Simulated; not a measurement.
System: chalcopyrite AgAlS₂. Method: PBE-D4 (plane waves, PAW).

Input file:

Input:
```yaml
crystal:
  lattice:
    - [-2.8579667295, 2.8579667295, 5.1983248314]
    - [2.8579667295, -2.8579667295, 5.1983248314]
    - [2.8579667295, 2.8579667295, -5.1983248314]
  atoms:
    - { symbol: Al, position: [0.5, 0.5, 0.0] }
    - { symbol: Al, position: [0.25, 0.75, 0.5] }
    - { symbol: Ag, position: [0.0, 0.0, 0.0] }
    - { symbol: Ag, position: [0.75, 0.25, 0.5] }
    - { symbol: S, position: [0.875, 0.8336479762, 0.4586479762] }
    - { symbol: S, position: [0.1663520238, 0.625, 0.0413520238] }
    - { symbol: S, position: [0.375, 0.4163520238, 0.5413520238] }
    - { symbol: S, position: [0.5836479762, 0.125, 0.9586479762] }
basis:
  ecutwfc: 520
  ecutrho_ratio: 4
  xc_grid: 2
kpoints:
  mp_grid: { grid: [8, 8, 8] }
hamiltonian:
  xc: pbe
  dispersion: d4
  pseudopotentials: { kind: paw }
scf:
  occupations: { method: fermi_dirac, width: 0.01 }
output:
  forces: true
  stress: true
  eigenvalues: true
relax:
  f_tol: 0.004
  escape_saddle: false
  max_steps: 80
  cell: { stress_tol: 0.02, fix: [volume] }
```

Excerpt of the program's output:

```
Relaxation: its limit of steps is 80 (relax.max_steps)
Crystal: 8 atoms, lattice volume = 169.839 Å³
Basis set: ecut = 520 eV, 4595 PW (Γ), exchange–correlation on 100×100×100 points (8 copies of the dense FFT grid, shifted against one another)
Bands: 42, of which v1, the nominal top of the filled ones, is band 34 counted from 1 (33 counted from 0)
Symmetry: 8 space group operations
Space group: I-42d (ITA 122), of the structure as read, at distance tolerance 5.5e-5 Å
k-points: 59 of 512 (time reversal used)
Functional: x = pbe(κ = 0.804, μ = 0.2195149727645171), c = pbe(β = 0.06672455060314922)
SCF iter   1: F=—  HF=-19873.192289 eV  |F-HF|=—  |Δ(HF+E_count)|=         —  Δρ=7.86e-4  dr2=4.99e-4
SCF iter   2: F=—  HF=-19873.192136 eV  |F-HF|=—  |Δ(HF+E_count)|=   1.53e-4  Δρ=3.96e-4  dr2=8.48e-5
  ...
SCF 1 converged in 6 iterations: F = -19873.192355 eV  dr2 = 1.56e-8
Crystal: 8 atoms, lattice volume = 169.839 Å³
Basis set: ecut = 520 eV, 4611 PW (Γ), exchange–correlation on 100×100×100 points (8 copies of the dense FFT grid, shifted against one another)
Initial density: handed on by an earlier stage of this run
SCF 2 converged in 4 iterations: F = -19873.193180 eV  dr2 = 1.68e-7
Crystal: 8 atoms, lattice volume = 169.839 Å³
SCF 3 converged in 5 iterations: F = -19873.193264 eV  dr2 = 2.40e-9
Crystal: 8 atoms, lattice volume = 169.839 Å³
SCF iter   5: F=—  HF=-19873.193263 eV  |F-HF|=—  |Δ(HF+E_count)|=  4.37e-11  Δρ=1.24e-7  dr2=1.72e-11
SCF iter   6: F=-19873.193263 eV  HF=-19873.193263 eV  |F-HF|=3.64e-12  |Δ(HF+E_count)|=  7.28e-12  Δρ=4.58e-8  dr2=2.04e-12
SCF 4 converged in 6 iterations: F = -19873.193263 eV  dr2 = 2.04e-12
SCF converged after 6 iterations
Free energy (F): -19873.193263 eV
Internal energy: -19873.193263 eV  (E = F + TS)
E sigma→0 (E₀):  -19873.193263 eV
Fermi energy:    7.382489 eV
--- Forces (eV/Å), atoms counted from 1 ---
  atom   1  Al     0.00000000    -0.00000000     0.00000000
  atom   2  Al     0.00000000     0.00000000     0.00000000
  atom   3  Ag     0.00000000     0.00000000     0.00000000
  atom   4  Ag     0.00000000    -0.00000000     0.00000000
  atom   5  S      0.00000997    -0.00000000    -0.00000000
  atom   6  S      0.00000000    -0.00000997     0.00000000
  atom   7  S     -0.00000997     0.00000000    -0.00000000
  atom   8  S      0.00000000     0.00000997     0.00000000
--- Stress (GPa, compression-positive) ---
       -1.346629       0.000000       0.000000
       -0.000000      -1.346629       0.000000
        0.000000       0.000000      -1.344319
  P = ⅓ Tr σ = -1.3459 GPa (-13.459 kbar)
```

The cell is one volume of an energy–volume scan, off the minimum.

Computing time: about 2.1 core-minutes (a rough figure).
